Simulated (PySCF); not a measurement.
Trends in electronic spectra. Theory: PySCF 2.14.0, density-fitted response routines, TDDFT CAM-B3LYP/def2-SVPD, vertical, gas phase, core orbitals frozen in the response. Geometries: PBE0-D3(BJ)/def2-SVP; one conformer of each isolated species. Triplets are in the Tamm–Dancoff approximation. Atoms past krypton carry core potentials; spin–orbit coupling is left out. Ions are computed without counter-ions or solvent.

Task: Rank by computed lowest singlet excitation energy, highest first.
A. `N=[PH3]` (H4NP)
B. `FC(F)(F)CO` (C2H3F3O)
C. `[CH3][Ti]([CH3])([CH3])[c]1ccccc1` (C9H14Ti)
D. `FP(F)(F)(F)F` (PF5)
E. `[O+]#[C-]->[Ru+2]1234(<-[SbH3])(<-[C-]#[O+])<-[cH]5[cH]->1[cH]->2[cH-]->3[cH]->45` ([C7H8O2RuSb]+)
F. `[F][Ta]([F])([F])=[S]` (F3STa)
G. `N=C` (CH3N)

Result: D (10.13 eV), B (7.73 eV), A (5.41 eV), G (5.14 eV), F (4.22 eV), E (4.03 eV), C (3.72 eV).

| SMILES | S1 (eV) | gap (eV) | first f ≥ 0.01 (nm) | f (S1) | HOMO (eV) | S1 mainly |
| --- | --- | --- | --- | --- | --- | --- |
| FP(F)(F)(F)F | 10.13 | 14.16 | 114 | 0.000 | -13.97 | H→L (89%) |
| OCC(F)(F)F | 7.73 | 11.48 | 136 | 0.006 | -10.52 | H→L (88%) |
| N=[PH3] | 5.41 | 9.24 | 229 | 0.024 | -8.15 | H→L+1 (98%) |
| C=N | 5.14 | 9.93 | 147 | 0.002 | -9.28 | H→L (99%) |
| [F][Ta]([F])([F])=[S] | 4.22 | 8.45 | 241 | 0.000 | -9.75 | H-1/H→L/L+1 (98%) |
| [O+]#[C-]->[Ru+2]1234(<-[SbH3])(<-[C-]#[O+])<-[cH]5[cH]->1[cH]->2[cH-]->3[cH]->45 | 4.03 | 8.16 | 290 | 0.000 | -12.86 | H→L (86%) |
| [CH3][Ti]([CH3])([CH3])[c]1ccccc1 | 3.72 | 7.87 | 245 | 0.000 | -8.52 | H-2→L (63%) |

H and L stand for HOMO and LUMO. A slash joins orbitals within 0.01 eV of each other, whose weights are summed (≥ marks a lower bound).

Timing: 7 timed runs behind this (TDDFT CAM-B3LYP/def2-SVPD; inputs of 5 to 24 atoms) took 5.6 s to 7.8 min of wall time each (median 37 s), on one thread of various AMD EPYC and Arm Neoverse processors (where recorded). Some hosts were shared with other jobs, which can slow a run.
